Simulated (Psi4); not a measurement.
**BNH2O (SMILES BN=O) at MP2-F12/aug-cc-pVDZ (sfX2C, density fitting, density fitting for correlation)**

Aim: the energy change on altering one bond length of BNH2O at MP2-F12/aug-cc-pVDZ (sfX2C, density fitting, density fitting for correlation), from 2 runs. 

Program for the calculation: Psi4 1.11.

1 further run of the same task is left out (it didn't finish).

## Step 1: The structure to begin with

BNH2O: 5 atoms, total charge 0, spin state singlet. As SMILES, `BN=O`. Geometry: relaxed at GFN2-xTB.

Bond lengths: B1–N2 1.295 Å, N2–O3 1.192 Å, B1–H4 1.165 Å, B1–H5 1.166 Å. Angles: B1–N2–O3 179.9°, N2–B1–H4 118.8°, N2–B1–H5 118.8°, H4–B1–H5 122.4°.

## Step 2: A single-point energy at MP2-F12/aug-cc-pVDZ (sfX2C, density fitting, density fitting for correlation)

input.json reads:

```json
{
 "schema_name": "qcschema_input",
 "schema_version": 1,
 "molecule": {
  "schema_name": "qcschema_molecule",
  "schema_version": 2,
  "symbols": ["B", "N", "O", "H", "H"],
  "geometry": [-0.57307834, 0.72699654, -0.39019065, 0.82242771, -1.0432611, 0.56113528, 2.10464468, -2.67468056, 1.43664539, -2.19007919, 0.17368473, -1.77921494, -0.16391484, 2.8172604, 0.17162493],
  "molecular_charge": 0,
  "molecular_multiplicity": 1,
  "fix_symmetry": "c1",
  "fix_com": true,
  "fix_orientation": true
 },
 "driver": "energy",
 "model": {
  "method": "mp2-f12",
  "basis": "aug-cc-pVDZ"
 },
 "keywords": {
  "reference": "rhf",
  "scf_type": "df",
  "freeze_core": true,
  "relativistic": "x2c"
 }
}
```

Started as:

```console
$ psi4 --qcschema input.json -n 1 --memory 1600MB
```

stdout:

```text
[...]
  Running in c1 symmetry.
[...]
  Nuclear repulsion =   58.612788406013664
[...]
  Multiplicity = 1
[...]
  Nalpha       = 11
  Nbeta        = 11
[...]
    Number of basis functions: 87
[...]
    WARNING: The X2C and Dirac Hamiltonians have substatially different eigenvalues!
             This is probably caused by the recontraction of the basis set.
[...]
   @DF-RHF iter   1:  -155.09346831780630   -7.90172e-01   3.07974e-03 ADIIS/DIIS
[...]
   @DF-RHF iter  12:  -155.15494159472917   -1.43245e-11   5.21020e-09 DIIS
[...]
    Orbital Energies [Eh]
    ---------------------
    Doubly Occupied:
       1A    -20.707531     2A    -15.747967     3A     -7.623124
       4A     -1.559578     5A     -1.087069     6A     -0.787042
       7A     -0.710653     8A     -0.656048     9A     -0.621366
      10A     -0.506657    11A     -0.404083
[...]
  @DF-RHF Final Energy:  -155.15494159472917
   => Energetics <=
    Nuclear Repulsion Energy =             58.6127884060136637
    One-Electron Energy =                -326.7132226244397657
    Two-Electron Energy =                 112.9454926236969499
    Total Energy =                       -155.1549415947291664
[...]
 Multipole Moments:
 ------------------------------------------------------------------------------------
     Multipole            Electronic (a.u.)      Nuclear  (a.u.)        Total (a.u.)
 ------------------------------------------------------------------------------------
 L = 1.  Multiply by 2.5417464519 to convert [e a0] to [Debye]
 Dipole X            :        -17.6261600           17.3747657           -0.2513943
 Dipole Y            :         22.3933496          -22.0743444            0.3190052
 Dipole Z            :        -12.0337457           11.8625668           -0.1711789
 Magnitude           :                                                    0.4407557
[...]
```

The result, in JSON:

```text
{
 "driver": "energy",
 "model": {
  "method": "mp2-f12",
  "basis": "aug-cc-pVDZ"
 },
 "success": true,
 "return_result": -155.7752190202152,
 "properties": {
  "calcinfo_nbasis": 87,
  "calcinfo_nmo": 87,
  "calcinfo_nalpha": 11,
  "calcinfo_nbeta": 11,
  "calcinfo_natom": 5,
  "nuclear_repulsion_energy": 58.612788406013664,
  "return_energy": -155.7752190202152,
  "scf_one_electron_energy": -326.71322262443977,
  "scf_two_electron_energy": 112.94549262369695,
  "scf_dipole_moment": [-0.2513942733132062, 0.3190052102230361, -0.17117887518181263],
  "scf_total_energy": -155.15494159472917,
  "scf_iterations": 12,
  "mp2_same_spin_correlation_energy": -0.1161127529706845,
  "mp2_opposite_spin_correlation_energy": -0.34055905019067795,
  "mp2_singles_energy": -6.637039360996869e-23,
  "mp2_doubles_energy": -0.45667180316136247,
  "mp2_correlation_energy": -0.45667180316136247,
  "mp2_total_energy": -155.61161339789052
 }
}
```

Run time: 14 s. Hardware: 1 thread of Intel Xeon Platinum 8488C (Sapphire Rapids), shared host; peak memory 1.3 GiB.

## Step 3: The distorted shape, same level

bh2no.dat reads:

```
memory 1600 mb

molecule mol {
  0 1
  B     -0.324907     0.274126    -0.236203
  N      0.413563    -0.662654     0.267217
  O      1.092083    -1.525964     0.730517
  H     -1.180587    -0.018674    -0.971243
  H     -0.086740     1.490830     0.090820
  units angstrom
  symmetry c1
  no_reorient
  no_com
}

set globals {
  basis aug-cc-pVDZ
  reference rhf
  scf_type df
  freeze_core true
  relativistic x2c
}

energy('mp2-f12')
```

Started as:

```console
$ psi4 bh2no.dat bh2no.out -n 1
```

bh2no.out:

```text
[...]
  Running in c1 symmetry.
[...]
  Nuclear repulsion =   58.281234618537304
[...]
  Multiplicity = 1
[...]
  Nalpha       = 11
  Nbeta        = 11
[...]
    Number of basis functions: 87
[...]
    WARNING: The X2C and Dirac Hamiltonians have substatially different eigenvalues!
             This is probably caused by the recontraction of the basis set.
[...]
   @DF-RHF iter   1:  -155.09105591216201   -8.15590e-01   2.98476e-03 ADIIS/DIIS
[...]
   @DF-RHF iter  12:  -155.15179742770536   -1.67120e-11   6.68263e-09 DIIS
[...]
    Orbital Energies [Eh]
    ---------------------
    Doubly Occupied:
       1A    -20.709352     2A    -15.749388     3A     -7.634889
       4A     -1.561039     5A     -1.088816     6A     -0.787619
       7A     -0.712129     8A     -0.655738     9A     -0.609474
      10A     -0.495184    11A     -0.405799
[...]
  @DF-RHF Final Energy:  -155.15179742770536
   => Energetics <=
    Nuclear Repulsion Energy =             58.2812346185373045
    One-Electron Energy =                -326.0472063506318818
    Two-Electron Energy =                 112.6141743043891950
    Total Energy =                       -155.1517974277053611
[...]
 Multipole Moments:
 ------------------------------------------------------------------------------------
     Multipole            Electronic (a.u.)      Nuclear  (a.u.)        Total (a.u.)
 ------------------------------------------------------------------------------------
 L = 1.  Multiply by 2.5417464519 to convert [e a0] to [Debye]
 Dipole X            :        -16.7713674           16.5157207           -0.2556467
 Dipole Y            :         26.7437769          -26.4627874            0.2809896
 Dipole Z            :        -10.8618493           10.6830319           -0.1788174
 Magnitude           :                                                    0.4198643
[...]
```

It took 16 s on 1 thread of Intel Xeon Platinum 8488C (Sapphire Rapids), shared host; peak memory 1.3 GiB.

## Step 4: Results

At MP2-F12/aug-cc-pVDZ (sfX2C, density fitting, density fitting for correlation), 3 core orbitals frozen:

```
                                                         quantity          value
                                        first shape: total energy  -155.77522 Eh
                 first shape: HOMO energy (Hartree–Fock orbitals)      -11.00 eV
                 first shape: LUMO energy (Hartree–Fock orbitals)        1.15 eV
               first shape: HOMO–LUMO gap (Hartree–Fock orbitals)       12.14 eV
         first shape: correlation energy (3 core orbitals frozen)     -598.6 mEh
                                    distorted shape: total energy  -155.77189 Eh
             distorted shape: HOMO energy (Hartree–Fock orbitals)      -11.04 eV
             distorted shape: LUMO energy (Hartree–Fock orbitals)        1.08 eV
           distorted shape: HOMO–LUMO gap (Hartree–Fock orbitals)       12.12 eV
     distorted shape: correlation energy (3 core orbitals frozen)     -599.0 mEh
energy change with the B1–H5 bond stretched from 1.166 to 1.282 Å       0.091 eV
```

**Reading.** With the B1–H5 bond stretched from 1.166 to 1.282 Å the energy rises by 0.09 eV (2.1 kcal/mol). The first shape isn't relaxed at this level, so the change isn't measured from a minimum.
